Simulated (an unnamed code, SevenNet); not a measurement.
# Antifluorite Mg2Sn: formation enthalpy by level of theory

Static-lattice energies at 0 K, relative to hcp Mg and β-Sn. No measured value is used here.

```tsv
level (code)	value (eV/atom)
SevenNet-0	-0.190
LDA (unnamed code)	-0.237
BLYP (unnamed code)	-0.326
PBE (unnamed code)	-0.205
revPBE (unnamed code)	-0.203
PBE-D3(BJ) (unnamed code)	-0.179
B3LYP (VWN-RPA form) (unnamed code)	-0.398
HSE06 (unnamed code)	-0.276
Hartree–Fock (unnamed code)	-0.726
```

Density-functional levels without +SOC have no spin–orbit coupling, which shifts binding energies of heavy elements. BLYP: an element that serves as reference has a cell well above its measured volume. HSE06, B3LYP and Hartree–Fock: exact exchange on metals, here the reference elements, is sensitive to the k mesh and can open a false gap. HSE06: the run warned that the count of filled bands differs between k points. Each level is taken at its own relaxed cell. Cutoffs and k meshes differ between the levels. The unnamed code's density-functional and Hartree–Fock values are scalar-relativistic unless marked +SOC, with PAW data made under PBE.

Machine-learned potentials (SevenNet-0) are trained on DFT data: a solid inside that data is no test of them.

The unnamed code is a quantum-chemistry and plane-wave program.
